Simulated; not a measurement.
System: fcc Au. Method: HSE06 (PAW).

A relaxed, unreconstructed slab of the (111) face has 6 atoms, two equal faces of 7.366 Å² each and an energy of -78912.7756 eV. A bulk cell of 3 atoms with the same orientation and in-plane k mesh has -39456.7738 eV. Energies are extrapolated to zero smearing.

Numerical settings: plane-wave cutoff 500 eV, 12×12×1 k mesh (along the axes of the cell as run), Fermi–Dirac smearing 0.1 eV, scalar-relativistic PAW data made under PBE.

Worked out: γ = (E_slab − N E_bulk per atom)/2A = [-78912.7756 − 6 × (-39456.7738/3)]/(2 × 7.366) = 0.0524 eV/Å². With 16.022 J/m² per eV/Å² this is 0.84 J/m², or 0.39 eV per surface cell and face.

Note: exact exchange on metals is sensitive to the k mesh and can open a false gap; the run warned that the count of filled bands differs between k points; the run warned that its SCF threshold was loose for the stress; the run warned that its exchange threshold was loose for the stress.

The program is a quantum-chemistry and plane-wave code.
